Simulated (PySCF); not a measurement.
Isomers of C4H8S, mass 88.035 u with the commonest isotopes. Theory: PBE0-D3(BJ)/def2-SVP geometry optimisation, gas phase (PySCF). One conformer each, none proved a minimum here; rigid rotors.

Question: Order these by dipole moment, smallest first.
A. `[CH3:1][CH2:2][C:3]([CH3:4])=[S:5]` with C1–C2–C3–C4 67°
B. `[CH2:1]=[CH:2][S:3][CH2:4][CH3:5]` with C1–C2–S3–C4 180°, C2–S3–C4–C5 180°
C. `[CH3:1]/[CH:2]=[CH:3]/[S:4][CH3:5]` with C2–C3–S4–C5 180°
D. `[CH2:1]1[CH2:2][CH2:3][S:4][CH2:5]1` with C5–C1–C2–C3 49°, C1–C2–C3–S4 -38°, C2–C3–S4–C5 14°, C3–S4–C5–C1 14° (tetrahydrothiophene)

Answer: C (1.45 D), B (1.73 D), D (2.03 D), A (2.81 D).

Question: Order these by out-of-plane moment Σ m c² = (Ia + Ib − Ic)/2, smallest first.
A. 2,2-dimethylthiirane, `CC1(C)CS1`
B. `[CH2:1]=[CH:2][S:3][CH2:4][CH3:5]` with C1–C2–S3–C4 180°, C2–S3–C4–C5 180° (ethyl vinyl sulfide)
C. `[CH2:1]1[CH2:2][CH2:3][S:4][CH2:5]1` with C5–C1–C2–C3 49°, C1–C2–C3–S4 -38°, C2–C3–S4–C5 14°, C3–S4–C5–C1 14° (tetrahydrothiophene)
D. `[CH3:1][CH2:2][C:3]([CH3:4])=[S:5]` with C1–C2–C3–C4 67°
E. `[CH3:1][S:2][CH:3]1[CH2:4][CH2:5]1` with C1–S2–C3–C4 145°

Answer: B (3.20 u·Å²), C (9.41 u·Å²), E (12.23 u·Å²), D (14.82 u·Å²), A (34.14 u·Å²).

Question: Order these by rotational constant C, smallest first.
A. 2,2-dimethylthiirane, `CC1(C)CS1`
B. `S1[C@@H](C)[C@@H]1C` (trans-2,3-dimethylthiirane)
C. `[CH3:1]/[CH:2]=[CH:3]/[S:4][CH3:5]` with C2–C3–S4–C5 180°
D. `[CH3:1][S:2][CH:3]1[CH2:4][CH2:5]1` with C1–S2–C3–C4 145°
E. `[CH2:1]1[CH2:2][CH2:3][S:4][CH2:5]1` with C5–C1–C2–C3 49°, C1–C2–C3–S4 -38°, C2–C3–S4–C5 14°, C3–S4–C5–C1 14° (tetrahydrothiophene)
F. `[CH2:1]=[CH:2][S:3][CH2:4][CH3:5]` with C1–C2–S3–C4 180°, C2–S3–C4–C5 180° (ethyl vinyl sulfide)
G. `[CH3:1][CH2:2][C:3]([CH3:4])=[S:5]` with C1–C2–C3–C4 67°

Answer: C (1551 MHz), F (1698 MHz), G (2091 MHz), D (2270 MHz), B (2381 MHz), E (2801 MHz), A (3015 MHz).

```json
{"SMILES": "C1CCSC1", "point group": "C2", "Ia (u·Å²)": "83.66", "Ib (u·Å²)": "115.56", "Ic (u·Å²)": "180.41", "κ": "-0.03", "μa (D)": "2.03", "μb (D)": "0.00", "μc (D)": "0.00"}
{"SMILES": "C=CSCC", "point group": "Cs", "Ia (u·Å²)": "30.45", "Ib (u·Å²)": "273.55", "Ic (u·Å²)": "297.60", "κ": "-0.98", "μa (D)": "1.00", "μb (D)": "1.41", "μc (D)": "0.00"}
{"SMILES": "CC1(C)CS1", "point group": "Cs", "Ia (u·Å²)": "91.15", "Ib (u·Å²)": "144.78", "Ic (u·Å²)": "167.64", "κ": "-0.62", "μa (D)": "1.75", "μb (D)": "0.00", "μc (D)": "1.06"}
{"SMILES": "CCC(C)=S", "point group": "C1", "Ia (u·Å²)": "84.18", "Ib (u·Å²)": "187.10", "Ic (u·Å²)": "241.64", "κ": "-0.69", "μa (D)": "2.51", "μb (D)": "1.22", "μc (D)": "0.29"}
{"SMILES": "C/C=C/SC", "point group": "Cs", "Ia (u·Å²)": "36.40", "Ib (u·Å²)": "295.87", "Ic (u·Å²)": "325.85", "κ": "-0.97", "μa (D)": "0.08", "μb (D)": "1.45", "μc (D)": "0.00"}
{"SMILES": "CSC1CC1", "point group": "C1", "Ia (u·Å²)": "57.29", "Ib (u·Å²)": "189.77", "Ic (u·Å²)": "222.59", "κ": "-0.88", "μa (D)": "0.38", "μb (D)": "1.41", "μc (D)": "0.44"}
{"SMILES": "C[C@@H]1S[C@H]1C", "point group": "C2", "Ia (u·Å²)": "93.08", "Ib (u·Å²)": "143.72", "Ic (u·Å²)": "212.27", "κ": "-0.25", "μa (D)": "0.00", "μb (D)": "2.08", "μc (D)": "0.00"}
```

Timing: 6 timed runs behind this (PBE0-D3(BJ)/def2-SVP geometry optimisation; inputs of 13 atoms) took 16 to 36 s of wall time each (median 24 s), on one thread of Arm Neoverse V1 (where recorded). Some hosts were shared with other jobs.
